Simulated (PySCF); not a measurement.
Donors bound to In(CH3)3. All species are isolated molecules in the gas phase. One relaxed conformer stands for each flexible species; it need not be the lowest. Strings in code marks are SMILES.

The numbers are results of PBE-D3(BJ)/def2-TZVP // B3LYP-D3(BJ)/def2-SVP run with PySCF, not measurements. 

A: free base S(CH3)2 (`CSC`)
B: adduct with CH3OH ([In(CH3)3(CH3OH)])
C: free base CH3CN (`CC#N`)
D: adduct with NCH ([In(CH3)3(NCH)])
E: free base NCH
F: adduct with pyridine ([In(CH3)3(pyridine)])

Problem. Which member has the lowest LUMO?

Solution. F (-2.65 eV); next is D (-1.88 eV).
